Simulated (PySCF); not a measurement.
**BH2Cl− (SMILES [BH2-]Cl) at UPBE0/STO-6G**

What is the energy change on altering one bond length of BH2Cl− at UPBE0/STO-6G? Input form: a Python script.

The calculation is run with PySCF 2.14.0.

10 further runs of the same task are left out: 1 that didn't finish, 9 set aside as unsound or not needed.

## Step 1: The molecule

The species is BH2Cl− (4 atoms), meant as a doublet with charge -1. As SMILES, `[BH2-]Cl`. The coordinates come from a GFN2-xTB relaxation.

Bond lengths: B1–Cl2 1.923 Å, B1–H3 1.212 Å, B1–H4 1.212 Å. Angles: Cl2–B1–H3 107.8°, Cl2–B1–H4 107.8°, H3–B1–H4 115.8°.

## Step 2: The energy at UPBE0/STO-6G

Input file job.py:

```python
from pyscf import gto, dft

mol = gto.M(
    atom=[
    ('B', (-0.072740, -0.194320, -0.337270)),
    ('Cl', (1.390160, 0.062360, 0.884750)),
    ('H', (-0.963970, -0.752550, 0.264630)),
    ('H', (-0.353460, 0.884500, -0.812110)),
],
    charge=-1,
    verbose=3,
    spin=1,
    basis='sto-6g',
    max_memory=1860,
)

myscf = dft.UKS(mol, xc='pbe0')
myscf.conv_tol = 1e-10
myscf.grids.level = 5
myscf.kernel()
if not myscf.converged:
    myscf = myscf.newton().run(myscf.mo_coeff, myscf.mo_occ)

etot = myscf.e_tot
print(f'total energy: {etot:.8f} hartree')
```

Run with:

```bash
$ OMP_NUM_THREADS=1 python job.py
```

Output:

```text
WARN: HOMO -0.0616120651286141 >= LUMO -0.0616120651286138

converged SCF energy = -484.326651760156  <S^2> = 0.75225559  2S+1 = 2.0022543
total energy: -484.32665176 hartree
```

Run time: 2.9 s. Hardware: 1 thread of Arm Neoverse V2, shared host; peak memory 0.19 GiB.

## Step 3: The distorted shape

Input file calc.py:

```python
from pyscf import gto, dft

molecule = gto.M(
    atom=[
    ('B', (0.640212, 0.252244, -0.818768)),
    ('Cl', (2.103112, 0.508924, 0.403252)),
    ('H', (-0.963970, -0.752550, 0.264630)),
    ('H', (0.359492, 1.331064, -1.293608)),
],
    max_memory=1860,
    charge=-1,
    basis='sto-6g',
    spin=1,
    verbose=3,
)

myscf = dft.UKS(molecule)
myscf.xc = 'pbe0'
myscf.grids.level = 5
myscf.conv_tol = 1e-10
myscf.kernel()
if not myscf.converged:
    myscf = myscf.newton().run(myscf.mo_coeff, myscf.mo_occ)

etot = myscf.e_tot
print(f'total energy: {etot:.8f} hartree')
```

Run with:

```bash
$ OMP_NUM_THREADS=1 python calc.py
```

Output:

```text
converged SCF energy = -484.173779385825  <S^2> = 0.75151167  2S+1 = 2.0015111
total energy: -484.17377939 hartree
```

It took 4.2 s on 1 thread of Arm Neoverse V2, shared host; peak memory 0.19 GiB.

## Step 4: Summary of results

Level: UPBE0/STO-6G.

```
                                                         quantity          value
                                        first shape: total energy  -484.32665 Eh
                  first shape: HOMO energy (highest over α and β)        5.57 eV
                   first shape: LUMO energy (lowest over α and β)       12.01 eV
                                                first shape: ⟨S²⟩          0.752
                                    distorted shape: total energy  -484.17378 Eh
              distorted shape: HOMO energy (highest over α and β)        4.60 eV
               distorted shape: LUMO energy (lowest over α and β)        9.96 eV
                                            distorted shape: ⟨S²⟩          0.752
energy change with the B1–H3 bond stretched from 1.212 to 2.181 Å       4.160 eV
```

In words: With the B1–H3 bond stretched from 1.212 to 2.181 Å the energy rises by 4.16 eV (96 kcal/mol). The first shape isn't relaxed at this level, so the change isn't measured from a minimum. The minimal basis adds a large error of its own. Mulliken charges (first shape) run from -0.51 on Cl2 to -0.15 on B1; they depend strongly on the basis. The HOMO (first shape) lies at positive energy, 5.57 eV; only total energies tell whether the electron is bound. Mulliken charges (distorted shape) run from -0.45 on Cl2 to -0.06 on B1; they depend strongly on the basis. The HOMO (distorted shape) lies at positive energy, 4.60 eV; only total energies tell whether the electron is bound.
